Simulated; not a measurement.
System: cubic perovskite KNbO₃ (cubic high-temperature phase). Method: PBE0 (PAW).

Numerical settings: plane-wave cutoff 460 eV, 6×6×6 k mesh, Fermi–Dirac smearing 0.01 eV, no spin polarisation, scalar-relativistic PAW data made under PBE.

Cell (measured lattice):

```xyz
5
Lattice="4.0200 0.0000 0.0000 0.0000 4.0200 0.0000 0.0000 0.0000 4.0200" Properties=species:S:1:pos:R:3 pbc="T T T"
K      0.0000     0.0000     0.0000
Nb     2.0100     2.0100     2.0100
O      2.0100     0.0000     2.0100
O      0.0000     2.0100     2.0100
O      2.0100     2.0100     0.0000
```

Problem. Give the computed band gap and smallest direct gap on the k points sampled.

Solution. 
band gap: 3.51 eV (on the SCF k mesh)
smallest direct gap on the k points sampled: 4.20 eV

Note: held by symmetry at 0 K, a high-temperature phase can be a saddle point; cell and atoms aren't relaxed at this level (pressure -5.6 GPa).

Spin–orbit coupling is not included.

The computed numbers hold no vibrational or temperature effects.

The program is a first-principles code.
